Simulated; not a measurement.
Consider the isomerisation: `O=C1CC1(F)F` → `FC1(F)C=CO1`.

Program: an electronic-structure code. Geometries: PBE0-D4/def2-TZVP. ΔE: electronic, gas phase. CBS: MP2 limit from def2 TZ/QZ plus the TZ coupled-cluster correction, frozen cores. DFT in def2-TZVPP. B3LYP here is the variant with VWN-RPA as its local correlation; programs differ in this.

`O=C1CC1(F)F`:

```xyz
8

O    -0.351    1.579   -1.455
C    -0.161    0.719   -0.661
C    -0.498    0.137    0.666
C     0.536   -0.517   -0.239
F     0.239   -1.698   -0.789
F     1.818   -0.490    0.142
H    -1.453   -0.371    0.778
H    -0.130    0.641    1.557
```

`FC1(F)C=CO1`:

```xyz
8

F     1.672    0.581   -0.822
C     0.377    0.547   -0.529
F    -0.242    1.378   -1.361
C    -0.259   -0.789   -0.247
C    -0.415   -0.329    0.988
O     0.151    0.931    0.841
H    -0.470   -1.678   -0.812
H    -0.814   -0.641    1.943
```

```tsv
level	ΔE (kJ/mol)	difference from CCSD(T)/CBS
PBE-D4	-35.0	21.2
r2SCAN-D4	-42.8	13.4
PBE0-D4	-43.2	13.0
B3LYP-D4	-37.9	18.3
ωB97X-V	-45.5	10.7
ωB97M-V	-50.1	6.1
PBE	-34.5	21.7
r2SCAN	-42.8	13.4
PBE0	-42.9	13.3
HF/def2-TZVPP	-51.8	4.4
MP2/def2-TZVPP	-52.2	4.0
CCSD(T)/def2-TZVPP	-53.7	2.5
SCS-MP2/def2-QZVPP	-51.6	4.6
HF/CBS(def2)	-52.1	4.1
MP2/CBS(def2)	-54.7	1.5
CCSD/CBS(def2)	-55.1	1.1
CCSD(T)/CBS	-56.2	0
```

Largest T1 diagnostic among the species: 0.014.

From PBE to PBE0 (25 % exact exchange), in def2-TZVPP and without D4, ΔE moves by −8.4 kJ/mol.

CCSD(T)/CBS has its own doubt, a few kJ/mol and more with outer-core shells, so smaller differences from it don't rank the levels.

Wall-clock times of runs on species here (8 atoms): PBE-D4/def2-TZVPP single point (2 runs), 1.9 to 2 s each; r2SCAN-D4/def2-TZVPP single point (2 runs), 2.7 to 4.2 s each; wB97M-V/def2-TZVPP single point (2 runs), 6 to 10 s each; CCSD(T)/def2-TZVPP single point (2 runs), 41 s to 2.3 min each. They ran on 4 threads of Arm Neoverse V1 or Intel Xeon 6975P-C. The hosts were shared, and the program was a development build.
